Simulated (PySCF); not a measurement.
Match the calculated data to a structure.

| technique | computed result |
| --- | --- |
| Triplet | lowest triplet excitation (Tamm–Dancoff): 5.21 eV [TDA B3LYP/def2-SVPD] |
| Rotational structure | rotational constants A, B, C: 4.937, 2.962, 2.330 GHz [GFN2-xTB] |
| UV, first state | lowest singlet excitation: 5.67 eV (219 nm, f = 0.001) [TDDFT B3LYP/def2-SVPD] |
| Polarisability | 61.5 au [B3LYP/def2-SVPD] |
| Dipole | 3.77 D [B3LYP/def2-SVPD] |
| UV, strongest line | among the 8 lowest singlet transitions: S7 at 7.69 eV (161 nm, f = 0.127) [TDDFT B3LYP/def2-SVPD] |

Gas-phase values; electronic properties from PySCF, density fitting. Levels stand in brackets. The structure is a single GFN2-xTB conformer in the gas phase; no vibrational or solvent corrections.

**Question.** Which candidate is it?
A. `CCCC(N)=O`
B. `CC(C)C(N)=O`
C. `CCC(=O)NC`

**Answer.** B. It is `CC(C)C(N)=O`. Numbering: `[CH3:1][CH:2]([CH3:3])[C:4]([NH2:5])=[O:6]`. Its formula, C4H9NO, gives 1 degree of unsaturation: 0 rings and 1 π bond in the structure found. The optimised geometry has point group C1 and is an asymmetric top.

The others, at the same levels:
- `CCC(=O)NC` fails: its computed lowest singlet excitation is 5.83 eV (213 nm, f = 0.001) (against 5.67 eV), strongest line among the 8 lowest singlet transitions is S4 at 7.03 eV (176 nm, f = 0.124) (against S7 at 7.69 eV) and rotational constant A is 9.331 GHz (against 4.937 GHz).
- `CCCC(N)=O` fails: its computed strongest line among the 8 lowest singlet transitions is S5 at 7.47 eV (166 nm, f = 0.080) (against S7 at 7.69 eV), rotational constant A is 8.807 GHz (against 4.937 GHz) and smallest rotational constant is 1.582 GHz (against 2.330 GHz).

Each candidate is one conformer, not necessarily the lowest. The conformers computed, where there is a choice (atom-mapped SMILES and torsion angles):
- `[CH3:1][CH:2]([CH3:3])[C:4]([NH2:5])=[O:6]`: C1–C2–C4–N5 85°, H–N5–C4–C2 -177°, H–N5–C4–C2 1°
- `[CH3:1][CH2:2][C:3](=[O:4])[NH:5][CH3:6]`: C1–C2–C3–O4 0°, C2–C3–N5–C6 180°
- `[CH3:1][CH2:2][CH2:3][C:4]([NH2:5])=[O:6]`: C1–C2–C3–C4 180°, C2–C3–C4–N5 180°, H–N5–C4–C3 0°, H–N5–C4–C3 180°

Run times: 3 timed runs behind this (TDDFT B3LYP/def2-SVPD; inputs of 15 atoms) took 28 to 30 s of wall time each, on one thread (processor not recorded).
